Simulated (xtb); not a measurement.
# C3H4FNO (SMILES [H]/N=C(\F)C(=C)O): levels of theory compared

We compute a comparison of 3 runs (GFN-FF, GFN2-xTB, GFN0-xTB) of C3H4FNO. 

Program for the calculation: xtb 6.7.1.

7 further runs of the same task are left out: 1 that didn't finish, 6 set aside as unsound or not needed.

## 1. Starting point

The species is C3H4FNO (10 atoms), meant as a singlet with charge 0. SMILES: `[H]/N=C(\F)C(=C)O`. Geometry: optimised at GFN2-xTB. This is one conformer, not always the lowest.

Bond lengths: C1–C2 1.333 Å, C2–O3 1.355 Å, C2–C4 1.469 Å, C4–N5 1.244 Å, C4–F6 1.358 Å, C1–H7 1.072 Å, C1–H8 1.076 Å, O3–H9 0.964 Å, N5–H10 1.014 Å. Some angles: C1–C2–O3 125.3°, C1–C2–C4 120.9°, O3–C2–C4 113.8°, C2–C4–N5 123.6°, C2–C4–F6 113.6°, N5–C4–F6 122.8°, C2–C1–H7 119.8°, C2–C1–H8 121.8°, C2–O3–H9 110.0°, C4–N5–H10 115.9°.

## 2. Energy and gradient at GFN-FF (run 1)

Input file coord:

```
$coord
      0.687746925796     -2.550128713399      0.394310253164  c
      0.074814257274     -0.163518001564      0.916139225219  c
     -0.136608301549      0.829570871449      3.266542784506  o
     -0.440060522642      1.652905646688     -1.119133605526  c
     -0.371331183489      1.102144967665     -3.403056599749  n
     -1.002424120069      4.009885452888     -0.275881116934  f
      0.808708295034     -3.158488244700     -1.533550544656  h
      1.071984938716     -3.903758433729      1.863421136971  h
      0.223195552580     -0.445446242097      4.518183985890  h
     -0.759197470568      2.530078719216     -4.621495313124  h
$end
```

Launch:

```
$ xtb coord --grad --gfnff --parallel 1 > run.log
```

What it wrote:

```text
* xtb version 6.7.1
[...]
         ::                     SUMMARY                     ::
         :::::::::::::::::::::::::::::::::::::::::::::::::::::
         :: total energy              -1.699943752197 Eh    ::
         :: gradient norm              0.065497949836 Eh/a0 ::
         ::.................................................::
         :: bond energy               -1.707211207720 Eh    ::
         :: angle energy               0.002924272965 Eh    ::
         :: torsion energy             0.000001277038 Eh    ::
         :: repulsion energy           0.111771538973 Eh    ::
         :: electrostat energy        -0.101021957199 Eh    ::
         :: dispersion energy         -0.003857039610 Eh    ::
         :: HB energy                 -0.000000024872 Eh    ::
         :: XB energy                  0.000000000000 Eh    ::
         :: bonded atm energy         -0.002550611771 Eh    ::
         :: external energy            0.000000000000 Eh    ::
         :: add. restraining           0.000000000000 Eh    ::
         :: total charge              -0.000000000000 e     ::
[...]
molecular dipole:
                 x           y           z       tot (Debye)
 q only:        0.353      -1.359      -0.034       3.569
           -------------------------------------------------
          | TOTAL ENERGY               -1.699943752197 Eh   |
          | GRADIENT NORM               0.065497949836 Eh/α |
           -------------------------------------------------
########################################################################
[WARNING] Runtime exception occurred
-1- gfnff_setup: Could not read topology file.
########################################################################
[...]
```

Standard error:

```text
normal termination of xtb
```

Run time: 0.025 s. Hardware: 1 thread of Arm Neoverse V1, shared host.

## 3. Energy and forces at GFN2-xTB (run 2)

Input file geom.xyz:

```xyz
10

C      0.363940    -1.349470     0.208660
C      0.039590    -0.086530     0.484800
O     -0.072290     0.438990     1.728580
C     -0.232870     0.874680    -0.592220
N     -0.196500     0.583230    -1.800820
F     -0.530460     2.121940    -0.145990
H      0.427950    -1.671400    -0.811520
H      0.567270    -2.065780     0.986080
H      0.118110    -0.235720     2.390920
H     -0.401750     1.338860    -2.445590
```

Launch:

```
$ xtb geom.xyz --grad --gfn2 -u 0 --json | tee geom.out
```

What it wrote:

```text
* xtb version 6.7.1
[...]
          :  # basis functions                  28          :
[...]
          :  # electrons                        34          :
[...]
          :  Hamiltonian                  GFN2-xTB          :
[...]
          :  net charge                          0          :
          :  unpaired electrons                  0          :
[...]
   *** convergence criteria satisfied after 11 iterations ***
[...]
         ::                     SUMMARY                     ::
         :::::::::::::::::::::::::::::::::::::::::::::::::::::
         :: total energy             -20.131448675137 Eh    ::
         :: gradient norm              0.000589215258 Eh/a0 ::
         :: HOMO-LUMO gap              3.461932745048 eV    ::
         ::.................................................::
         :: SCC energy               -20.343569956355 Eh    ::
         :: -> isotropic ES            0.042406112566 Eh    ::
         :: -> anisotropic ES          0.002526624246 Eh    ::
         :: -> anisotropic XC          0.005484101711 Eh    ::
         :: -> dispersion             -0.005160180352 Eh    ::
         :: repulsion energy           0.212121281218 Eh    ::
         :: add. restraining           0.000000000000 Eh    ::
         :: total charge               0.000000000000 e     ::
         :::::::::::::::::::::::::::::::::::::::::::::::::::::
[...]
        17        2.0000           -0.4102494             -11.1635 (HOMO)
        18                         -0.2830257              -7.7015 (LUMO)
[...]
          | TOTAL ENERGY              -20.131448675137 Eh   |
          | GRADIENT NORM               0.000589215258 Eh/α |
          | HOMO-LUMO GAP               3.461932745048 eV   |
           -------------------------------------------------
[...]
```

Standard error:

```text
normal termination of xtb
```

Wall time 0.056 s (1 thread of Arm Neoverse V1, shared host).

## 4. Energy and gradient at GFN0-xTB (run 3)

Input file xtb.inp:

```
$chrg 0
$spin 0
$end
```

Input file geom.xyz:

```xyz
10
C3H4FNO
C      0.36394    -1.34947     0.20866
C      0.03959    -0.08653     0.48480
O     -0.07229     0.43899     1.72858
C     -0.23287     0.87468    -0.59222
N     -0.19650     0.58323    -1.80082
F     -0.53046     2.12194    -0.14599
H      0.42795    -1.67140    -0.81152
H      0.56727    -2.06578     0.98608
H      0.11811    -0.23572     2.39092
H     -0.40175     1.33886    -2.44559
```

Launch:

```
$ xtb geom.xyz --grad --input xtb.inp --gfn 0 -P 1 | tee run.log
```

What it wrote:

```text
* xtb version 6.7.1
[...]
          :  # basis functions                  32          :
[...]
          :  # electrons                        34          :
[...]
 Zeroth order Hamiltonian       ...        0 min,  0.001 sec ( 16.078%)
[...]
         ::                     SUMMARY                     ::
         :::::::::::::::::::::::::::::::::::::::::::::::::::::
         :: total energy             -18.589424548305 Eh    ::
         :: gradient norm              0.070704816107 Eh/a0 ::
         :: HOMO-LUMO gap              2.917496511375 eV    ::
         ::.................................................::
         :: H0 energy                -18.643512574770 Eh    ::
         :: repulsion energy           0.216366853040 Eh    ::
         :: electrostat energy        -0.124229038110 Eh    ::
         :: -> Gsolv                   0.000000000000 Eh    ::
         ::    -> Gsasa                0.000000000000 Eh    ::
         ::    -> Gshift               0.000000000000 Eh    ::
         :: dispersion energy         -0.002508197374 Eh    ::
         :: short-range corr.         -0.035541591091 Eh    ::
         :: add. restraining           0.000000000000 Eh    ::
         :: total charge               0.000000000000 e     ::
         :::::::::::::::::::::::::::::::::::::::::::::::::::::
[...]
        17        2.0000           -0.4023980             -10.9498 (HOMO)
        18                         -0.2951820              -8.0323 (LUMO)
[...]
          | TOTAL ENERGY              -18.589424548305 Eh   |
          | GRADIENT NORM               0.070704816107 Eh/α |
          | HOMO-LUMO GAP               2.917496511375 eV   |
           -------------------------------------------------
[...]
```

Standard error:

```text
normal termination of xtb
```

It took 0.065 s on 1 thread of Arm Neoverse V1, shared host.

## 5. All runs side by side

| run | level | energy (Eh) | dipole moment (D) | dispersion energy (kJ/mol) | largest force (eV/Å) | wall time |
| --- | --- | --- | --- | --- | --- | --- |
| 1 | GFN-FF | -1.699944 | 3.57 | -10.13 | 2.025 | 0.025 s |
| 2 | GFN2-xTB | -20.131449 | 2.39 | -13.55 | 0.017 | 0.056 s |
| 3 | GFN0-xTB | -18.589425 | 3.27 | -6.59 | 2.543 | 0.065 s |

## 6. Outcome

| quantity | value |
| --- | --- |
| run 3: total energy | -18.58942 Eh |
| run 3: dipole moment | 3.27 D |
| run 3: HOMO energy | -10.95 eV |
| run 3: LUMO energy | -8.03 eV |
| run 3: HOMO–LUMO gap | 2.92 eV |
| run 3: dispersion energy | -6.59 kJ/mol |
| run 3: largest force on an atom | 2.543 eV/Å |
| run 3: mean polarisability (D4 model) | 52.3 bohr³ |

In words: The dipole moment (its size) runs from 2.39 D (GFN2-xTB) to 3.57 D (GFN-FF). Force-field and semi-empirical energies have zeros of their own, so their totals don't compare. All runs together took 0.15 s, the longest 0.065 s.
